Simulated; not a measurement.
Input file:

```yaml
crystal:
  periodic: [false, false, false]
  atoms:
    - {symbol: Ga, position_ang: [0.000000, 0.044553, 1.515617]}
    - {symbol: C, position_ang: [0.000000, -0.868553, -0.005319]}
    - {symbol: Ge, position_ang: [0.000000, 0.090278, -1.493752]}
    - {symbol: H, position_ang: [0.000000, 0.761731, 2.873831]}
basis:
  gaussian: {orbitals: STO-3G}
total_charge: 1
magnetization: {spin_polarized: false, initial_magnetization: 1}
hamiltonian: {xc: {name: PBE0}}
correlation: {method: bccd_t, electrons: valence}
accuracy: high
nroots: 3
output: {forces: true}
```

```sh
$ dft run in.yaml --threads 1 --pin off --events-out ev --progress --plain --max-ram 2393MiB
```

(1) What does the program do with this input?

Results:

(1) Refused. The input was made wrong on purpose (unknown input key), so the run isn't a sound calculation of what was asked.
```
Error: YAML parse error: error: line 15 column 1: unknown field `nroots`, expected one of crystal, accuracy, basis, kpoints, hamiltonian, magnetization, projection, total_charge, correlation, batch, efield, external_charges, scf, relax, neb, saddle, md, ramp, phonons, dielectric, real_time, elastic, magnetic_configurations, gw, evaluate, workflow, output, checkpoint, execution
  --> <input>:15:1
   |
13 | correlation: {method: bccd_t, electrons: valence}
14 | accuracy: high
15 | nroots: 3
   | ^ unknown field `nroots`, expected one of crystal, accuracy, basis, kpoints, hamiltonian, magnetization, projection, total_charge, correlation, batch, efield, external_charges, scf, relax, neb, saddle, md, ramp, phonons, dielectric, real_time, elastic, magnetic_configurations, gw, evaluate, workflow, output, checkpoint, execution
16 | output: {forces: true}
   |
```

Run time: the BCCD(T)/STO-3G run behind this (4 atoms in its input) lasted 0.03 s of wall time on one thread of Arm Neoverse N1. The host was shared, so the time is rough. The program was a development build.
